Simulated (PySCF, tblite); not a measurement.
# C₂H₃F₃O: deprotonation, part 4 of 4

tblite 0.8.0 and PySCF 2.14.0. Atoms count from 0. The steps go on from the part before.

## Step 31: Single point (C2H3F3O): PBE0-D3(BJ)/ma-def2-SVP

Geometry: PBE0-D3(BJ)/def2-SVP.

The job: settings as JSON, then the geometry in Å.

```
{"job": {"kind": "sp", "xc": "PBE0", "basis": "ma-def2-SVP", "d3": "d3bj", "grid": 2}, "charge": 0, "multiplicity": 1}
O     -0.222043     1.164775     1.086124
C      0.559734     0.328986     0.302256
C     -0.272669    -0.703840    -0.427461
F     -1.206503    -0.095934    -1.178830
F      0.489757    -1.438740    -1.238105
F     -0.906235    -1.526226     0.403233
H     -0.834145     1.633325     0.507123
H      1.260758    -0.206486     0.958988
H      1.156584     0.860929    -0.463822
```

What it wrote:

```text
coarse grid: 8376 points
cycle   1  E = -451.7897937626  dE =  9.426e-01  |g| = 9.302e-01  |ddm| = 3.133e+00
cycle   2  E = -451.6167768255  dE =  1.730e-01  |g| = 1.385e+00  |ddm| = 2.070e+00
cycle   3  E = -451.9430817551  dE = -3.263e-01  |g| = 6.445e-02  |ddm| = 1.276e+00
cycle   4  E = -451.9436023061  dE = -5.206e-04  |g| = 3.830e-02  |ddm| = 8.625e-02
cycle   5  E = -451.9438632167  dE = -2.609e-04  |g| = 8.337e-03  |ddm| = 3.795e-02
cycle   6  E = -451.9438736362  dE = -1.042e-05  |g| = 2.422e-03  |ddm| = 8.978e-03
cycle   7  E = -451.9438747920  dE = -1.156e-06  |g| = 2.822e-04  |ddm| = 2.355e-03
final grid: 84552 points
cycle   8  E = -452.0076198770  dE = -2.483e-05  |g| = 7.407e-03  |ddm| = 2.827e-02
cycle   9  E = -452.0076103360  dE =  9.541e-06  |g| = 1.051e-02  |ddm| = 1.495e-02
cycle  10  E = -452.0076304392  dE = -2.010e-05  |g| = 6.128e-04  |ddm| = 8.838e-03
cycle  11  E = -452.0076305170  dE = -7.788e-08  |g| = 1.619e-04  |ddm| = 7.173e-04
cycle  12  E = -452.0076305218  dE = -4.808e-09  |g| = 6.108e-05  |ddm| = 1.844e-04
converged SCF energy = -452.0076305218
```

It took 5.7 s on 1 thread of Arm Neoverse N1, shared host; peak memory 0.56 GiB.

## Step 32: Single point (C2H2F3O−): PBE0-D3(BJ)/ma-def2-SVP

Geometry: PBE0-D3(BJ)/def2-SVP.

The job: settings as JSON, then the geometry in Å.

```
{"job": {"kind": "sp", "xc": "PBE0", "basis": "ma-def2-SVP", "d3": "d3bj", "grid": 2}, "charge": -1, "multiplicity": 1}
O     -1.722148    -0.130503    -0.272648
C     -0.521022    -0.508065    -0.555394
C      0.574887     0.082160     0.345645
F      0.409224    -0.219511     1.650314
F      1.826095    -0.356796     0.027478
F      0.644345     1.428619     0.289115
H     -0.082328    -0.256414    -1.602859
H     -0.254738    -1.637526    -0.488145
```

What it wrote:

```text
coarse grid: 7760 points
cycle   1  E = -451.0892489065  dE =  8.726e-01  |g| = 1.152e+00  |ddm| = 3.075e+00
cycle   2  E = -448.0654740686  dE =  3.024e+00  |g| = 3.103e+00  |ddm| = 1.118e+02
cycle   3  E = -451.2518785825  dE = -3.186e+00  |g| = 7.062e-01  |ddm| = 1.117e+02
cycle   4  E = -451.3514623590  dE = -9.958e-02  |g| = 1.510e-01  |ddm| = 9.404e-01
cycle   5  E = -451.3558828470  dE = -4.420e-03  |g| = 3.353e-02  |ddm| = 3.299e-01
cycle   6  E = -451.3559980950  dE = -1.152e-04  |g| = 1.966e-02  |ddm| = 6.203e-02
cycle   7  E = -451.3560604946  dE = -6.240e-05  |g| = 4.948e-03  |ddm| = 1.954e-02
cycle   8  E = -451.3560644422  dE = -3.948e-06  |g| = 1.228e-03  |ddm| = 5.906e-03
final grid: 79184 points
cycle   9  E = -451.4215765368  dE = -1.978e-05  |g| = 9.110e-03  |ddm| = 3.439e-02
cycle  10  E = -451.4215472594  dE =  2.928e-05  |g| = 1.553e-02  |ddm| = 2.780e-02
cycle  11  E = -451.4215909682  dE = -4.371e-05  |g| = 1.256e-03  |ddm| = 2.087e-02
cycle  12  E = -451.4215912674  dE = -2.992e-07  |g| = 1.710e-04  |ddm| = 1.939e-03
cycle  13  E = -451.4215912726  dE = -5.221e-09  |g| = 4.314e-05  |ddm| = 2.895e-04
converged SCF energy = -451.4215912726
```

Run time: 5 s. Hardware: 1 thread of Arm Neoverse N1, shared host; peak memory 0.56 GiB.

## Step 33: Deprotonation: PBE0-D3(BJ)/ma-def2-SVP

This step combines the energies above: geometries from PBE0-D3(BJ)/def2-SVP, zero-point and thermal terms from GFN2-xTB.

The job: settings as JSON, then the geometry in Å.

```
{"job": {"kind": "ac", "geom": {"xc": "PBE0", "basis": "def2-SVP", "d3": "d3bj", "grid": 1}, "level": {"xc": "PBE0", "basis": "ma-def2-SVP", "d3": "d3bj"}}, "charge": 0, "multiplicity": 1}
O     -0.222043     1.164775     1.086124
C      0.559734     0.328986     0.302256
C     -0.272669    -0.703840    -0.427461
F     -1.206503    -0.095934    -1.178830
F      0.489757    -1.438740    -1.238105
F     -0.906235    -1.526226     0.403233
H     -0.834145     1.633325     0.507123
H      1.260758    -0.206486     0.958988
H      1.156584     0.860929    -0.463822
```

Output (the driver's rows laid out field by field):

```text
deprotonation site by site, PBE0-D3(BJ)/ma-def2-SVP // PBE0-D3(BJ)/def2-SVP

row 1
  formula                 C2H2F3O
  charge                  -1
  multiplicity            1
  smiles                  [O-]CC(F)(F)F
  kept                    yes
  pieces                  1
  point_group             Cs
  atom                    0
  element                 O
  electronic              1538.65
  enthalpy                1505.32
  free_energy             1473.51
  share_gas               1.0
```

Wall time 11 s (1 thread of Arm Neoverse N1, shared host); peak memory 0.56 GiB.

Energy needed to remove a proton (kJ/mol, gas phase, 298 K for the thermal columns):

```tsv
site	product	electronic	enthalpy	free energy
O0	[O-]CC(F)(F)F	1538.7	1505.3	1473.5
```

## Step 34: Single point (C₂H₃F₃O): PBE0-D3(BJ)/def2-SV(P)

Geometry: PBE0-D3(BJ)/def2-SVP.

The job, as its differences from that of step 33:

```diff
@@ -1,2 +1,2 @@
-{"job": {"kind": "ac", "geom": {"xc": "PBE0", "basis": "def2-SVP", "d3": "d3bj", "grid": 1}, "level": {"xc": "PBE0", "basis": "ma-def2-SVP", "d3": "d3bj"}}, "charge": 0, "multiplicity": 1}
+{"job": {"kind": "sp", "xc": "PBE0", "basis": "def2-SV(P)", "d3": "d3bj", "grid": 2}, "charge": 0, "multiplicity": 1}
 O     -0.222043     1.164775     1.086124
```

What it wrote:

```text
coarse grid: 8376 points
cycle   1  E = -451.7227103269  dE =  9.607e-01  |g| = 1.020e+00  |ddm| = 2.979e+00
cycle   2  E = -451.5281930183  dE =  1.945e-01  |g| = 1.494e+00  |ddm| = 1.750e+00
cycle   3  E = -451.9049357363  dE = -3.767e-01  |g| = 5.562e-02  |ddm| = 1.079e+00
cycle   4  E = -451.9053850915  dE = -4.494e-04  |g| = 3.120e-02  |ddm| = 7.283e-02
cycle   5  E = -451.9055827429  dE = -1.977e-04  |g| = 6.731e-03  |ddm| = 2.873e-02
cycle   6  E = -451.9055896694  dE = -6.926e-06  |g| = 2.269e-03  |ddm| = 6.011e-03
final grid: 84552 points
cycle   7  E = -451.9692124340  dE = -2.099e-05  |g| = 7.629e-03  |ddm| = 1.607e-02
cycle   8  E = -451.9692017035  dE =  1.073e-05  |g| = 1.096e-02  |ddm| = 1.284e-02
cycle   9  E = -451.9692231079  dE = -2.140e-05  |g| = 2.844e-04  |ddm| = 7.593e-03
cycle  10  E = -451.9692231228  dE = -1.489e-08  |g| = 1.297e-04  |ddm| = 3.910e-04
cycle  11  E = -451.9692231264  dE = -3.576e-09  |g| = 3.174e-05  |ddm| = 1.335e-04
converged SCF energy = -451.9692231264
```

Run time: 3.7 s. Hardware: 1 thread of Arm Neoverse N1, shared host; peak memory 0.56 GiB.

## Step 35: Single point (C2H2F3O−): PBE0-D3(BJ)/def2-SV(P)

Geometry: PBE0-D3(BJ)/def2-SVP.

The job: settings as JSON, then the geometry in Å.

```
{"job": {"kind": "sp", "xc": "PBE0", "basis": "def2-SV(P)", "d3": "d3bj", "grid": 2}, "charge": -1, "multiplicity": 1}
O     -1.722148    -0.130503    -0.272648
C     -0.521022    -0.508065    -0.555394
C      0.574887     0.082160     0.345645
F      0.409224    -0.219511     1.650314
F      1.826095    -0.356796     0.027478
F      0.644345     1.428619     0.289115
H     -0.082328    -0.256414    -1.602859
H     -0.254738    -1.637526    -0.488145
```

What it wrote:

```text
coarse grid: 7760 points
cycle   1  E = -451.0045259085  dE =  9.070e-01  |g| = 1.250e+00  |ddm| = 2.889e+00
cycle   2  E = -449.6042681830  dE =  1.400e+00  |g| = 2.784e+00  |ddm| = 7.343e+00
cycle   3  E = -451.2705029088  dE = -1.666e+00  |g| = 4.189e-01  |ddm| = 6.731e+00
cycle   4  E = -451.2987456584  dE = -2.824e-02  |g| = 1.762e-01  |ddm| = 6.332e-01
cycle   5  E = -451.3038568055  dE = -5.111e-03  |g| = 1.965e-02  |ddm| = 1.361e-01
cycle   6  E = -451.3039294530  dE = -7.265e-05  |g| = 8.864e-03  |ddm| = 2.494e-02
cycle   7  E = -451.3039466707  dE = -1.722e-05  |g| = 1.535e-03  |ddm| = 1.224e-02
cycle   8  E = -451.3039470628  dE = -3.921e-07  |g| = 6.130e-04  |ddm| = 2.422e-03
final grid: 79184 points
cycle   9  E = -451.3695163435  dE = -2.009e-05  |g| = 8.355e-03  |ddm| = 1.821e-02
cycle  10  E = -451.3694973984  dE =  1.895e-05  |g| = 1.322e-02  |ddm| = 1.791e-02
cycle  11  E = -451.3695289018  dE = -3.150e-05  |g| = 9.282e-04  |ddm| = 1.254e-02
cycle  12  E = -451.3695290741  dE = -1.723e-07  |g| = 1.799e-04  |ddm| = 1.464e-03
cycle  13  E = -451.3695290797  dE = -5.545e-09  |g| = 4.385e-05  |ddm| = 1.976e-04
converged SCF energy = -451.3695290797
```

It took 3.5 s on 1 thread of Arm Neoverse N1, shared host; peak memory 0.56 GiB.

## Step 36: Deprotonation: PBE0-D3(BJ)/def2-SV(P)

This step combines the energies above: geometries from PBE0-D3(BJ)/def2-SVP, zero-point and thermal terms from GFN2-xTB.

The job: settings as JSON, then the geometry in Å.

```
{"job": {"kind": "ac", "geom": {"xc": "PBE0", "basis": "def2-SVP", "d3": "d3bj", "grid": 1}, "level": {"xc": "PBE0", "basis": "def2-SV(P)", "d3": "d3bj"}}, "charge": 0, "multiplicity": 1}
O     -0.222043     1.164775     1.086124
C      0.559734     0.328986     0.302256
C     -0.272669    -0.703840    -0.427461
F     -1.206503    -0.095934    -1.178830
F      0.489757    -1.438740    -1.238105
F     -0.906235    -1.526226     0.403233
H     -0.834145     1.633325     0.507123
H      1.260758    -0.206486     0.958988
H      1.156584     0.860929    -0.463822
```

Output (the driver's rows laid out field by field):

```text
deprotonation site by site, PBE0-D3(BJ)/def2-SV(P) // PBE0-D3(BJ)/def2-SVP

row 1
  formula                 C2H2F3O
  charge                  -1
  multiplicity            1
  smiles                  [O-]CC(F)(F)F
  kept                    yes
  pieces                  1
  point_group             Cs
  atom                    0
  element                 O
  electronic              1574.5
  enthalpy                1541.17
  free_energy             1509.36
  share_gas               1.0
```

Wall time 7.3 s (1 thread of Arm Neoverse N1, shared host); peak memory 0.56 GiB.

Energy needed to remove a proton (kJ/mol, gas phase, 298 K for the thermal columns):

```tsv
site	product	electronic	enthalpy	free energy
O0	[O-]CC(F)(F)F	1574.5	1541.2	1509.4
```

## Step 37: Summary of results

The summary covers parts 1 to 4.

```
                                             quantity                  value
            strongest single infrared mode (GFN2-xTB)  1088 cm⁻¹, 369 km/mol
                         zero-point energy (GFN2-xTB)          33.9 kcal/mol
                                          point group                     C1
                 rotational constants (main isotopes)   5.36, 2.86, 2.83 GHz
   ΔH of deprotonation, O0 (PBE0-D3(BJ)/ma-def2-TZVP)          1514.7 kJ/mol
ΔH of deprotonation, O0 (PBE0-D3(BJ)/6-311++G(2d,2p))          1517.5 kJ/mol
     ΔH of deprotonation, O0 (BHandHLYP/ma-def2-TZVP)          1525.1 kJ/mol
  ΔH of deprotonation, O0 (B3LYP-D3(BJ)/ma-def2-TZVP)          1505.6 kJ/mol
        ΔH of deprotonation, O0 (PBE0-D3(BJ)/6-31+G*)          1497.5 kJ/mol
         ΔH of deprotonation, O0 (PBE0-D3(BJ)/6-31G*)          1568.6 kJ/mol
         ΔH of deprotonation, O0 (B97-2/ma-def2-TZVP)          1521.4 kJ/mol
    ΔH of deprotonation, O0 (PBE0-D3(BJ)/ma-def2-SVP)          1505.3 kJ/mol
     ΔH of deprotonation, O0 (PBE0-D3(BJ)/def2-SV(P))          1541.2 kJ/mol
```

What this shows: No mode is imaginary among the 21: a minimum at this level. The strongest single mode, at 1088 cm⁻¹, moves mainly C2. GFN2-xTB is a fitted tight-binding method: band positions and strengths are rough. Its intensities can rank the bands wrongly. The optimisation took 6 steps and gained 0.023 eV; among the close pairs (by a distance rule), C1–C2 changed most, from 1.532 to 1.514 Å (PBE0/def2-SVP). The ΔH of deprotonation at O0 is 1514.7 kJ/mol at PBE0-D3(BJ)/ma-def2-TZVP; zero-point and thermal terms move it by -33.3 kJ/mol from the electronic value. 6-31G* has no diffuse functions, so free anions lie too high and their energies here are off. def2-SV(P) has no diffuse functions, so free anions lie too high and their energies here are off.
